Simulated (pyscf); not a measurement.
**Four-centre exchange: Cl–HfH(Cl)–Cl + HO–SiH₃ -> H₃Si–O–Hf(Cl)(Cl)–Cl + H₂**

Gas phase, singlet surface, charge 0. Bonds broken: Hf2–H5, O6–H8. Bonds formed: Hf2–O6, H5–H8. PySCF, gas phase, ωB97X-D3(BJ)/def2-SVP geometries.

Transition state (Å):

```xyz
11

Cl     2.1247     1.2330    -1.1707
Hf     0.0899     1.3208    -0.0420
Cl    -0.1632     3.4901     0.8077
Cl    -1.7717     1.2309    -1.4828
H      0.3094     0.8010     1.8634
O     -0.3043    -0.6974     0.4493
Si    -1.3761    -1.9513     0.0396
H     -0.0129    -0.1568     1.4370
H     -2.7569    -1.5445     0.4051
H     -0.9688    -3.1530     0.8128
H     -1.2456    -2.1819    -1.4187
```

One imaginary mode, 1139i cm⁻¹; descent along it reached the two sides named, in the forms told below.

| bond | change | reactant side (Å) | saddle | product side |
|---|---|---|---|---|
| Hf2–H5 | breaks | 1.839 | 1.987 | 3.1 |
| O6–H8 | breaks | 0.967 | 1.163 | 3.1 |
| Hf2–O6 | forms | 2.269 | 2.114 | 1.903 |
| H5–H8 | forms | 2.319 | 1.097 | 0.761 |

Electronic energies relative to the separated reactants (kcal/mol):

```
level                   barrier  reaction energy  reverse barrier
----------------------  -------  ---------------  ---------------
ωB97X-D3(BJ)/def2-TZVP    -13.0            -48.5             35.5
PBE/def2-TZVP             -10.7            -45.0             34.3
r²SCAN/def2-TZVP          -13.0            -48.0             35.0
B3LYP-D3(BJ)/def2-TZVP    -11.0            -47.7             36.7
PBE0-D3(BJ)/def2-TZVP     -12.1            -45.6             33.6
M06-2X/def2-TZVP          -10.2            -47.2             37.0
ωB97M-D3(BJ)/def2-TZVP     -8.7            -45.3             36.7
HF/def2-TZVP                6.2            -42.9             49.1
```

With ωB97M-D3(BJ)/def2-TZVP energies and thermal terms (ideal gas, 1 atm, RRHO with modes under 100 cm⁻¹ raised to 100, one conformer, R ln 2 for chiral ones without a mode under 150 cm⁻¹), in kcal/mol:

```
T (K)   ΔH‡   ΔG‡     ΔH     ΔG
-----  ----  ----  -----  -----
298    -9.7   2.1  -47.1  -43.6
600    -9.4  14.1  -45.9  -40.5
900    -8.9  25.7  -45.1  -37.9
1200   -8.2  37.1  -44.6  -35.6
```

On the reactant side the descent ends in an adduct with a Hf–O contact, 21.9 kcal/mol under the separated species and 8.9 kcal/mol under the saddle at ωB97X-D3(BJ)/def2-TZVP. At ωB97X-D3(BJ)/def2-TZVP, PBE, r²SCAN, B3LYP-D3(BJ), PBE0-D3(BJ), M06-2X, ωB97M-D3(BJ) the saddle lies under the separated reactants, which points to a path from their complex (located at ωB97X-D3(BJ) alone). What is counted as formed (Hf–O) is already present as a longer contact in the reactant adduct; forming that adduct is a step of its own. At the saddle there is also a short H–Hf contact that neither side keeps. This is the saddle that the search found; another between the same sides may lie lower. Elements past Kr carry the def2 core potentials, without spin-orbit coupling.
